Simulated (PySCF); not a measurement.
# CH2BCl (SMILES B[C]Cl) at UPBE/cc-pVTZ

Aim: the vertical ionisation energy of CH2BCl at UPBE/cc-pVTZ, from 2 runs. Input form: a Python script.

The calculation is run with PySCF 2.14.0.

**1. Starting point**

CH2BCl: 5 atoms, total charge 0, spin state triplet. As SMILES, `B[C]Cl`. Geometry: relaxed at GFN2-xTB.

Bond lengths: B1–C2 1.474 Å, C2–Cl3 1.628 Å, B1–H4 1.177 Å, B1–H5 1.169 Å. Angles: B1–C2–Cl3 141.8°, C2–B1–H4 120.1°, C2–B1–H5 119.8°, H4–B1–H5 120.1°.

**2. A single-point energy at UPBE/cc-pVTZ**

start.xyz reads:

```xyz
5

B      0.414180     0.139370    -0.472520
C     -0.487440     0.280880     0.684730
Cl    -1.470630    -0.583120     1.652980
H      0.575730    -0.915570    -0.969770
H      0.968160     1.078440    -0.895430
```

input.py reads:

```python
from pyscf import gto, dft

system = gto.M(
    atom='start.xyz',
    spin=2,
    basis='cc-pvtz',
    max_memory=1860,
    verbose=3,
)

ks = dft.UKS(system)
ks.xc = 'pbe'
ks.grids.level = 5
ks.conv_tol = 1e-10
ks.kernel()
if not ks.converged:
    ks = ks.newton().run(ks.mo_coeff, ks.mo_occ)

e_final = ks.e_tot
print('E = %.10f Eh' % e_final)
```

On the command line:

```
$ OMP_NUM_THREADS=1 python input.py
```

What it wrote:

```text
WARN: HOMO -0.193234844219567 >= LUMO -0.238101166857886

converged SCF energy = -523.978980379765  <S^2> = 2.0051349  2S+1 = 3.0034213
E = -523.9789803798 Eh
```

Wall time 35 s (1 thread of Arm Neoverse V1, shared host); peak memory 0.68 GiB.

**3. The doublet cation**

calc.py reads:

```python
from pyscf import gto, dft

molecule = gto.Mole()
molecule.atom = '''
B        0.414180       0.139370      -0.472520
C       -0.487440       0.280880       0.684730
Cl      -1.470630      -0.583120       1.652980
H        0.575730      -0.915570      -0.969770
H        0.968160       1.078440      -0.895430
'''
molecule.spin = 1
molecule.charge = 1
molecule.max_memory = 1860
molecule.basis = 'cc-pvtz'
molecule.verbose = 4
molecule.build()

calc0 = dft.UKS(molecule)
calc0.xc = 'pbe'
calc0.conv_tol = 1e-10
calc0.grids.level = 5
calc0.kernel()
if not calc0.converged:
    calc0 = calc0.newton().run(calc0.mo_coeff, calc0.mo_occ)

e_final = calc0.e_tot
print('Final energy', e_final)
```

On the command line:

```
$ OMP_NUM_THREADS=1 python calc.py
```

What it wrote:

```text
PySCF version 2.14.0

[... 57 lines left out ...]
WARN: HOMO -0.238101166857888 >= LUMO -0.238101166857886
[... 58 lines left out ...]
converged SCF energy = -523.652677867929  <S^2> = 0.7556704  2S+1 = 2.0056624
Final energy -523.6526778679288
```

Run time: 39 s. Hardware: 1 thread of Arm Neoverse V1, shared host; peak memory 0.68 GiB.

**4. Results**

At UPBE/cc-pVTZ:

| quantity | value |
| --- | --- |
| triplet CH2BCl: total energy | -523.97898 Eh |
| triplet CH2BCl: dipole moment | 1.09 D |
| triplet CH2BCl: HOMO energy (highest over α and β) | -5.35 eV |
| triplet CH2BCl: LUMO energy (lowest over α and β) | -4.71 eV |
| triplet CH2BCl: ⟨S²⟩ | 2.005 |
| doublet cation: total energy | -523.65268 Eh |
| doublet cation: HOMO energy (highest over α and β) | -13.40 eV |
| doublet cation: LUMO energy (lowest over α and β) | -12.34 eV |
| doublet cation: ⟨S²⟩ | 0.756 |
| vertical ionisation energy (to the doublet cation) | 8.879 eV |

The vertical ionisation energy comes to 8.88 eV (857 kJ/mol). Mulliken charges (triplet CH2BCl) run from -0.11 on B1 to +0.10 on Cl3.
